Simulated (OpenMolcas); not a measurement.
# quartet PH2, step by step

Aim: a series of 9 runs (ROHF/pcseg-0, CASSCF(7,6)/pcseg-0, CASPT2(7,6)/pcseg-0, CASPT2[IPEA 0](7,6)/pcseg-0, SC-NEVPT2(7,6)/pcseg-0, PC-NEVPT2(7,6)/pcseg-0, MC-PDFT[tPBE](7,6)/pcseg-0, MRCI(7,6)/pcseg-0, and more) of quartet PH2. 

The results are computed with OpenMolcas 26.06.

### 1 The system as given

PH2: 3 atoms, total charge 0, spin state quartet. As SMILES of the parent species, `[PH2]`. The shape is that of a PBE0-D4/def2-TZVP optimisation. That shape belongs to the parent species and isn't relaxed for this state.

Bond lengths: P1–H2 1.424 Å, P1–H3 1.424 Å. Angles: H2–P1–H3 91.5°.

### 2 A single-point energy at ROHF/pcseg-0 (run 1)

Input file step1.input:

```
&GATEWAY
BasLib=$CurrDir
Coord
3
angstrom
P        0.525730      -0.309370       0.258210
H        0.114640       1.051490       0.176750
H       -0.640370      -0.742120      -0.434970
Basis=pcseg-0
Group=NoSym
&SEWARD
&SCF
UHF
Spin=4
PrOrbitals=1 1
&RASSCF
FileOrb=$Project.UnaOrb
Spin=4
Nactel=3 0 0
Inactive=7
Ras2=3
OutOrbitals=Canonical
OrbListing=Nothing
```

The basis set pcseg-0 is read from a file made from the Basis Set Exchange's data (not shown).

Run with:

```sh
$ export MOLCAS_MEM=1860
$ pymolcas step1.input > step1.log
```

The log of the run:

```text
--- Start Module: gateway ---
[...]
--- Stop Module: gateway /rc=_RC_ALL_IS_WELL_ ---
[...]
      Basis functions           17
[...]
--- Start Module: scf ---
[...]
       Convergence after  13 Iterations
[...]
::    Total SCF energy                               -341.1737788066
[...]
      Total spin, S                                     1.5005592057
[...]
--- Stop Module: scf /rc=_RC_ALL_IS_WELL_ ---
--- Start Module: rasscf ---
[...]
      Number of active orbitals                  3
[...]
      Spin quantum number                      1.5
[...]
      Active orbitals                            3
[...]
      Number of CSFs                             1
[...]
      Number of root(s) required                 1
[...]
      Convergence after  7 iterations
[...]
      printout of CI-coefficients larger than  0.05 for root  1
      energy=    -341.172823
      conf/sym  111     Coeff  Weight
             1  uuu   1.00000 1.00000
      Natural orbitals and occupation numbers for root  1
      sym 1:   1.000000   1.000000   1.000000
      ************************************************************************************************************************
      *                                                    Final results                                                     *
[...]
::    RASSCF root number  1 Total energy:   -341.17282261
[...]
      Total electronic charge=   17.000000
      Total            charge=   -0.000000
[...]
      Dipole Moment (debye):
      Origin of the operator (angstrom)=    0.4775   -0.2810    0.2345
                   X=  1.2516E+00               Y= -7.3670E-01               Z=  6.1471E-01           Total=  1.5771E+00
      Quadrupole Moment (debye*angstrom):
[...]
--- Stop Module: rasscf /rc=_RC_ALL_IS_WELL_ ---
[...]
```

Run time: 2.9 s. Hardware: 1 thread of Intel Xeon Platinum 8259CL at 2.50GHz (Skylake/Cascade Lake), shared host; peak memory 0.37 GiB.

### 3 The energy at CASSCF(7,6)/pcseg-0 (run 2)

Input file step2.input:

```
* H2P CASSCF
>>> EXPORT MOLCAS_PRINT=2

&gateway
  baslib
  $CurrDir
  coord
  3
  angstrom
  P        0.525730      -0.309370       0.258210
  H        0.114640       1.051490       0.176750
  H       -0.640370      -0.742120      -0.434970
  basis
  pcseg-0
  group
  NoSym

&seward

&rasscf
  fileorb
  $CurrDir/step1.RasOrb
  spin
  4
  nactel
  7 0 0
  inactive
  5
  ras2
  6
  orblisting
  Nothing
```

The basis set pcseg-0 is read from a file made from the Basis Set Exchange's data (not shown).

Run with:

```sh
$ export MOLCAS_MEM=1860
$ pymolcas step2.input > step2.log
```

The log of the run:

```text
--- Start Module: gateway ---
[...]
--- Stop Module: gateway /rc=_RC_ALL_IS_WELL_ ---
--- Start Module: seward ---
[...]
      Basis functions           17
--- Stop Module: seward /rc=_RC_ALL_IS_WELL_ ---
--- Start Module: rasscf ---
[...]
      Number of active orbitals                  6
[...]
      Spin quantum number                      1.5
[...]
      Active orbitals                            6
[...]
      Number of CSFs                            84
[...]
      Number of root(s) required                 1
[...]
      Convergence after  9 iterations
[...]
      printout of CI-coefficients larger than  0.05 for root  1
      energy=    -341.198541
      conf/sym  111111     Coeff  Weight
             1  22uuu0  -0.97754 0.95559
             5  2u2u0u   0.14321 0.02051
            23  2uuu02   0.07792 0.00607
            44  2u0u2u   0.05309 0.00282
            51  20uuu2  -0.06271 0.00393
      Natural orbitals and occupation numbers for root  1
      sym 1:   1.989683   1.956123   1.020091   1.000000   0.979388   0.054716
      ************************************************************************************************************************
      *                                                    Final results                                                     *
[...]
::    RASSCF root number  1 Total energy:   -341.19854068
[...]
      Total electronic charge=   17.000000
      Total            charge=   -0.000000
[...]
      Dipole Moment (debye):
      Origin of the operator (angstrom)=    0.4775   -0.2810    0.2345
                   X=  1.1043E+00               Y= -6.4996E-01               Z=  5.4236E-01           Total=  1.3914E+00
      Quadrupole Moment (debye*angstrom):
[...]
--- Stop Module: rasscf /rc=_RC_ALL_IS_WELL_ ---
[...]
```

Run time: 2.2 s. Hardware: 1 thread of Intel Xeon Platinum 8259CL at 2.50GHz (Skylake/Cascade Lake), shared host; peak memory 0.37 GiB.

Runs 3 to 6 aren't shown in full; the table further down has their settings and results.

### 4 A single-point energy at MC-PDFT[tPBE](7,6)/pcseg-0 (run 7)

Input file step7.inp:

```
* H2P MC-PDFT
&GATEWAY
BasLib = $CurrDir
Coord
3
angstrom
P        0.525730      -0.309370       0.258210
H        0.114640       1.051490       0.176750
H       -0.640370      -0.742120      -0.434970
Basis = pcseg-0
Group = NoSym
&SEWARD
&RASSCF
FileOrb = $CurrDir/step2.RasOrb
Spin = 4
Nactel = 7 0 0
Inactive = 5
Ras2 = 6
OrbListing = Nothing
&MCPDFT
KSDFT = T:PBE
```

The basis set pcseg-0 is read from a file made from the Basis Set Exchange's data (not shown).

Run with:

```sh
$ export MOLCAS_MEM=1860
$ pymolcas step7.inp > step7.log
```

The log of the run:

```text
--- Start Module: gateway ---
[...]
--- Stop Module: gateway /rc=_RC_ALL_IS_WELL_ ---
[...]
      Basis functions           17
[...]
--- Start Module: rasscf ---
[...]
      Number of active orbitals                  6
[...]
      Spin quantum number                      1.5
[...]
      Active orbitals                            6
[...]
      Number of CSFs                            84
[...]
      Number of root(s) required                 1
[...]
      Convergence after  4 iterations
[...]
      printout of CI-coefficients larger than  0.05 for root  1
      energy=    -341.198541
      conf/sym  111111     Coeff  Weight
             1  22uuu0  -0.97754 0.95559
             5  2u2u0u   0.14321 0.02051
            23  2uuu02   0.07792 0.00607
            44  2u0u2u   0.05309 0.00282
            51  20uuu2  -0.06271 0.00393
      Natural orbitals and occupation numbers for root  1
      sym 1:   1.989683   1.956122   1.020091   1.000000   0.979388   0.054716
      ************************************************************************************************************************
      *                                                    Final results                                                     *
[...]
::    RASSCF root number  1 Total energy:   -341.19854068
[...]
      Total electronic charge=   17.000000
      Total            charge=   -0.000000
[...]
      Dipole Moment (debye):
      Origin of the operator (angstrom)=    0.4775   -0.2810    0.2345
                   X=  1.1043E+00               Y= -6.4997E-01               Z=  5.4236E-01           Total=  1.3914E+00
      Quadrupole Moment (debye*angstrom):
[...]
--- Stop Module: rasscf /rc=_RC_ALL_IS_WELL_ ---
--- Start Module: mcpdft ---
[...]
::    MCPDFT root number  1 Total energy:   -341.65734747
--- Stop Module: mcpdft /rc=_RC_ALL_IS_WELL_ ---
[...]
```

It took 2.5 s on 1 thread of Intel Xeon Platinum 8259CL at 2.50GHz (Skylake/Cascade Lake), shared host; peak memory 0.37 GiB.

Run 8 isn't shown in full; the table further down has it.

### 5 A single-point energy at MRACPF(7,6)/pcseg-0 (run 9)

Input file step9.inp:

```
&GATEWAY
 BasLib = $CurrDir
 Coord
 3
 angstrom
 P        0.525730      -0.309370       0.258210
 H        0.114640       1.051490       0.176750
 H       -0.640370      -0.742120      -0.434970
 Basis = pcseg-0
 Group = NoSym

&SEWARD

&RASSCF
 FileOrb = $CurrDir/step2.RasOrb
 Spin = 4
 Nactel = 7 0 0
 Inactive = 5
 Ras2 = 6
 OrbListing = Nothing

&MOTRA
 LumOrb
 Frozen = 5

&GUGA
 Electrons = 7
 Spin = 4
 Inactive = 0
 Active = 6
 CIAll = 1

&MRCI
 ACPF
```

The basis set pcseg-0 is read from a file made from the Basis Set Exchange's data (not shown).

Run with:

```sh
$ export MOLCAS_MEM=1860
$ pymolcas step9.inp > step9.log
```

The log of the run:

```text
--- Start Module: gateway ---
[...]
      Basis functions           17
[...]
      Number of active orbitals                  6
[...]
      Spin quantum number                      1.5
[...]
      Active orbitals                            6
[...]
      Number of CSFs                            84
[...]
      Number of root(s) required                 1
[...]
      Convergence after  4 iterations
[...]
      printout of CI-coefficients larger than  0.05 for root  1
      energy=    -341.198541
      conf/sym  111111     Coeff  Weight
             1  22uuu0  -0.97754 0.95559
             5  2u2u0u   0.14321 0.02051
            23  2uuu02   0.07792 0.00607
            44  2u0u2u   0.05309 0.00282
            51  20uuu2  -0.06271 0.00393
      Natural orbitals and occupation numbers for root  1
      sym 1:   1.989683   1.956122   1.020091   1.000000   0.979388   0.054716
      ************************************************************************************************************************
      *                                                    Final results                                                     *
[...]
::    RASSCF root number  1 Total energy:   -341.19854068
[...]
      Dipole Moment (debye):
      Origin of the operator (angstrom)=    0.4775   -0.2810    0.2345
                   X=  1.1043E+00               Y= -6.4997E-01               Z=  5.4236E-01           Total=  1.3914E+00
      Quadrupole Moment (debye*angstrom):
[...]
       USE THE DEFAULT ACPF G-VALUE GFAC=  0.28571428571428570
[...]
    MR ACPF CALCULATION.
[...]
            REFERENCE CI ENERGY:  -341.19854068
[...]
        ACPF CORRELATION ENERGY:    -0.03333038
                    ACPF ENERGY:  -341.23187105
[...]
      Total electronic charge=   17.000000
      Total            charge=    0.000000
[...]
  ACPF State   1     Total energy:   -341.23187105
[...]
```

It took 2.5 s on 1 thread of Intel Xeon Platinum 8259CL at 2.50GHz (Skylake/Cascade Lake), shared host; peak memory 0.37 GiB.

### 6 Overview of the runs

| run | level | active rule | inactive | energy (Eh) | dipole moment (D) of the reference | wall time |
| --- | --- | --- | --- | --- | --- | --- |
| 1 | ROHF/pcseg-0 | – | – | -341.172823 | 1.58 | 2.9 s |
| 2 | CASSCF(7,6)/pcseg-0 | full valence | 5 | -341.198541 | 1.39 | 2.2 s |
| 3 | CASPT2(7,6)/pcseg-0 | full valence | 5 | -341.224560 | 1.39 | 2.3 s |
| 4 | CASPT2[IPEA 0](7,6)/pcseg-0 | full valence | 5 | -341.225866 | 1.39 | 2.2 s |
| 5 | SC-NEVPT2(7,6)/pcseg-0 | full valence | 5 | -341.223144 | 1.39 | 2.4 s |
| 6 | PC-NEVPT2(7,6)/pcseg-0 | full valence | 5 | -341.223705 | 1.39 | 2.4 s |
| 7 | MC-PDFT[tPBE](7,6)/pcseg-0 | full valence | 5 | -341.657347 | 1.39 | 2.5 s |
| 8 | MRCI(7,6)/pcseg-0 | full valence | 5 | -341.231419 | 1.39 | 2.5 s |
| 9 | MRACPF(7,6)/pcseg-0 | full valence | 5 | -341.231871 | 1.39 | 2.5 s |

### 7 Outcome

| quantity | value |
| --- | --- |
| run 9, MRACPF(7,6)/pcseg-0: total energy | -341.23187 Eh |
| run 9, MRACPF(7,6)/pcseg-0: dipole moment (CASSCF density) | 1.39 D |

**Reading.** Below the ROHF energy at the same shape and in the same basis (pcseg-0): CASSCF(7,6) -25.7 mEh; CASPT2(7,6) -51.7 mEh; CASPT2[IPEA 0](7,6) -53.0 mEh; SC-NEVPT2(7,6) -50.3 mEh; PC-NEVPT2(7,6) -50.9 mEh; MRCI(7,6) -58.6 mEh. Active-space methods hold only the correlation inside their space unless a perturbation or CI step follows. All runs together took 22 s, the longest 2.9 s.
